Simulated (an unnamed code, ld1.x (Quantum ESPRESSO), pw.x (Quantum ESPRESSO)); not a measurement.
From atom to crystal: TM potential for Ra

radium (Ra), norm-conserving Troullier–Martins (Kleinman–Bylander form), made with ld1.x (Quantum ESPRESSO) 7.5 (PBE, scalar-relativistic). Core [Rn], reference 6d0 7s2 7p0. Waves: 7p (bound, empty): rc 4.00 bohr; 6d (bound, empty): rc 3.25 bohr; 7s (bound): rc 4.20 bohr. Local part: the s channel. Core correction: none.

Crystal test: fcc Ra in pw.x 7.5, no spin, 9³ k-points, Fermi–Dirac smearing 0.01 Ry, cutoffs 35/140 Ry. The lattice is a test structure that the element need not adopt, and mesh and smearing are coarse.

pw.x input:

```
&control
  calculation='scf', prefix='x', pseudo_dir='./', outdir='./tmp', tstress=.true., disk_io='low'
/
&system
  ibrav=0, nat=1, ntyp=1, ecutwfc=35, ecutrho=140, nbnd=8,
  occupations='smearing', smearing='fd', degauss=0.01
/
&electrons
  conv_thr=1e-09, mixing_beta=0.4, electron_maxstep=70
/
ATOMIC_SPECIES
Ra 1.0 Ra.UPF
CELL_PARAMETERS angstrom
  0.00000000 3.24329188 3.24329188
  3.24329188 0.00000000 3.24329188
  3.24329188 3.24329188 0.00000000
ATOMIC_POSITIONS crystal
Ra 0.0000 0.0000 0.0000
K_POINTS automatic
9 9 9 0 0 0
```

```bash
pw.x < Ra.scf.in > Ra.scf.out
```

Question: How does the run end?

Answer: It converges; the pressure is 0.31 GPa against 0.38 GPa from all-electron LAPW.  The log shows:

```
     number of k points=    35  Fermi-Dirac smearing, width (Ry)=  0.0100
     iteration #  1     ecut=    35.00 Ry     beta= 0.40
     c_bands:  1 eigenvalues not converged
     c_bands:  1 eigenvalues not converged
     c_bands:  1 eigenvalues not converged
     c_bands:  1 eigenvalues not converged
     [... 1 repeated lines left out ...]
     total energy              =      -1.20793364 Ry
     estimated scf accuracy    <       0.00063028 Ry
     iteration #  2     ecut=    35.00 Ry     beta= 0.40
     total energy              =      -1.20848544 Ry
     estimated scf accuracy    <       0.00026786 Ry
     iteration #  3     ecut=    35.00 Ry     beta= 0.40
     total energy              =      -1.20855672 Ry
     estimated scf accuracy    <       0.00000065 Ry
     iteration #  4     ecut=    35.00 Ry     beta= 0.40
     total energy              =      -1.20859517 Ry
     estimated scf accuracy    <       0.00000152 Ry
     iteration #  5     ecut=    35.00 Ry     beta= 0.40
     total energy              =      -1.20859589 Ry
     estimated scf accuracy    <       0.00000160 Ry
     iteration #  6     ecut=    35.00 Ry     beta= 0.40
     total energy              =      -1.20859599 Ry
     estimated scf accuracy    <          5.2E-09 Ry
     iteration #  7     ecut=    35.00 Ry     beta= 0.40
     total energy              =      -1.20859608 Ry
     estimated scf accuracy    <          4.9E-09 Ry
     iteration #  8     ecut=    35.00 Ry     beta= 0.40
     the Fermi energy is     1.6884 ev
!    total energy              =      -1.20859608 Ry
     estimated scf accuracy    <          4.9E-10 Ry
     smearing contrib. (-TS)   =      -0.00614749 Ry
     The total energy is F=E-TS. E is the sum of the following terms:
     one-electron contribution =       0.90779336 Ry
     hartree contribution      =       0.00242716 Ry
     xc contribution           =      -0.61653204 Ry
     ewald contribution        =      -1.49613707 Ry
     convergence has been achieved in   8 iterations
          total   stress  (Ry/bohr**3)                   (kbar)     P=        3.06
```

Timing: one of the runs behind this took 2.3 s (wall time) on one thread of Arm Neoverse V1. The host was shared with other jobs, which can slow a run.
